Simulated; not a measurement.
Program: an electronic-structure code.

The input (input.yaml):

```yaml
crystal:
  periodic: [false, false, false]
  atoms:
    - { symbol: "N", position_ang: [-1.229983, 0.320214, -0.357592] }
    - { symbol: Si, position_ang: [-0.182557, -1.059926, -0.43213] }
    - { symbol: "N", position_ang: [1.235976, -0.403129, 0.318725] }
    - { symbol: H, position_ang: [-2.173857, 0.271395, -0.727929] }
    - { symbol: H, position_ang: [-1.030189, 1.240129, 0.030733] }
    - { symbol: H, position_ang: [1.374979, 0.53709, 0.684254] }
    - { symbol: H, position_ang: [2.066932, -0.973772, 0.438239] }
basis:
  gaussian: { orbitals: def2-SVP }
hamiltonian:
  xc: b3lyp
  dispersion: d4
neb:
  order_check: false
  images: 7
  f_tol: 0.05
  max_iterations: 6
  initial_path: idpp
  final_atoms:
    - { symbol: "N", position_ang: [-1.22977219, 0.31981423, -0.35688658] }
    - { symbol: Si, position_ang: [-0.18102203, -1.05889667, -0.43637159] }
    - { symbol: "N", position_ang: [1.23584162, -0.40262028, 0.31784076] }
    - { symbol: H, position_ang: [-2.17390888, 0.27084471, -0.72660238] }
    - { symbol: H, position_ang: [-1.02977507, 1.23912793, 0.03281562] }
    - { symbol: H, position_ang: [2.0681687, -0.97199471, 0.43414342] }
    - { symbol: H, position_ang: [1.37176886, 0.53572579, 0.68936075] }
  spring: -5.0
```

Command:

```bash
$ dft run input.yaml --threads 1 --pin off --max-ram 2048MiB --backend cpu --events-out ev --progress --plain --runs-dir out
```

**Question.** Does this input run?

**Answer.** The input was rejected before any iteration.

```
Error: invalid value for `neb.spring`: must be finite and > 0; got -5 eV/Å²
```

The B3LYP-D4/def2-SVP path search behind this (7 atoms in its input) lasted 0.02 s of wall time on one thread of Arm Neoverse V2. The host was shared, and the program was a development build.
